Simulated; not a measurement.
in.yaml

```yaml
crystal:
  periodic: [false, false, false]
  atoms:
    - {symbol: Si, position_ang: [0.000000, 0.000000, 0.000000]}
    - {symbol: Cl, position_ang: [0.000000, 0.000000, 4.593000]}
basis:
  gaussian: {orbitals: 6-31G}
magnetization: {spin_polarized: false, initial_magnetization: 1}
correlation: {method: ccsdtq, electrons: outside_noble_gas}
```

```sh
$ dft run in.yaml --threads 1 --pin off --events-out ev --progress --plain --max-ram 2393MiB
```

(1) Roughly how long does this take on 1 thread of AMD EPYC 9R45, shared host, and how much host memory?

```
470 factors; integrals over basis functions are off by at most 5.5e-8 eV
mean field evaluation 1: about -20357.5560 eV, gradient 2.0e1 eV
mean field evaluation 2: about -20357.5561 eV, gradient 2.0e1 eV
mean field evaluation 4: about -20358.5002 eV, gradient 1.8e1 eV
mean field evaluation 8: about -20358.0938 eV, gradient 1.9e1 eV
mean field evaluation 16: about -20359.6313 eV, gradient 5.5e-3 eV
mean field evaluation 32: about -20359.2581 eV, gradient 3.0e0 eV
mean field evaluation 64: about -20359.9042 eV, gradient 2.8e-2 eV
mean field evaluation 96: about -20359.5955 eV, gradient 1.2e0 eV
mean field evaluation 128: about -20359.2589 eV, gradient 1.3e-4 eV
mean field evaluation 160: about -20359.2589 eV, gradient 2.7e-4 eV
...
mean field -20359.93678651 eV, -748.2138764436 hartree, gradient 3.3e-6 eV, S^2 0.750000; 25 other end points of the search recorded, 0 dependent functions left out
...
determinant -20359.93678651 eV, -748.2138764436 hartree, with singles and doubles -20361.93781639 eV, -748.2874129352 hartree
determinant -20359.90420195 eV, -748.2126789829 hartree, with singles and doubles -20361.87130233 eV, -748.2849685885 hartree
determinant -20359.89250425 eV, -748.2122491003 hartree, with singles and doubles -20361.85642068 eV, -748.2844216982 hartree
determinant -20359.86471499 eV, -748.2112278640 hartree, with singles and doubles -20361.82731768 eV, -748.2833521825 hartree
determinant -20359.84244740 eV, -748.2104095452 hartree, with singles and doubles -20361.80827547 eV, -748.2826523943 hartree
determinant -20359.63133668 eV, -748.2026513693 hartree, with singles and doubles -20362.49411816 eV, -748.3078566480 hartree
determinant -20359.25888945 eV, -748.1889641860 hartree, with singles and doubles -20361.47642154 eV, -748.2704569872 hartree
determinant -20359.23337536 eV, -748.1880265603 hartree, with singles and doubles -20361.92818764 eV, -748.2870590853 hartree
determinant -20359.63133668 eV, -748.2026513693 hartree, with singles and doubles -20362.97758875 eV, -748.3256238646 hartree
determinant -20357.62248957 eV, -748.1288275996 hartree, with singles and doubles -20362.63505858 eV, -748.3130361131 hartree
determinant -20357.62248957 eV, -748.1288275996 hartree, with singles and doubles -20362.98598734 eV, -748.3259325071 hartree
the reference fills the natural orbitals of an unrestricted determinant, so it is not stationary
unrestricted determinant -20361.52263388 eV, -748.2721552594 hartree, S^2 1.7416
10 core orbitals not correlated: weight in the atoms' cores, before any rotation towards them, 1.000 or more for the frozen orbitals, at most 0.000 for the correlated occupied ones
reference -20357.62248957 eV, -748.1288275996 hartree; 6, 5 occupied and 10, 11 virtual orbitals, 470 factors
second order -4.27184876 eV of doubles, -2.74600675 eV of singles
...
cycle 271  -5.43970717 eV  change    6.3e-8 eV  update   2.1e-6
cycle 272  -5.43970711 eV  change    6.0e-8 eV  update   1.1e-6
cycle 273  -5.43970703 eV  change    8.1e-8 eV  update   4.8e-6
cycle 274  -5.43970707 eV  change   -4.1e-8 eV  update   7.9e-7
cycle 275  -5.43970706 eV  change    1.2e-8 eV  update   8.2e-7
cycle 276  -5.43970709 eV  change   -4.0e-8 eV  update   2.5e-6
cycle 277  -5.43970710 eV  change   -5.1e-9 eV  update   3.1e-6
cycle 278  -5.43970711 eV  change   -8.5e-9 eV  update   1.3e-6
cycle 279  -5.43970713 eV  change   -1.7e-8 eV  update   1.8e-6
cycle 280  -5.43970714 eV  change   -1.9e-8 eV  update   2.8e-7
WARN: these amplitudes may be one of several solutions (largest doubles amplitude 0.62, level shift 8.72 eV)
Total energy: -20363.06219672 eV, -748.3287331500 hartree
```

The determinant lies 2.31 eV above the lowest one of its kind in the log. The T1 diagnostic is 0.095.

Answers

(1) 4.6 min wall and 0.29 GiB.
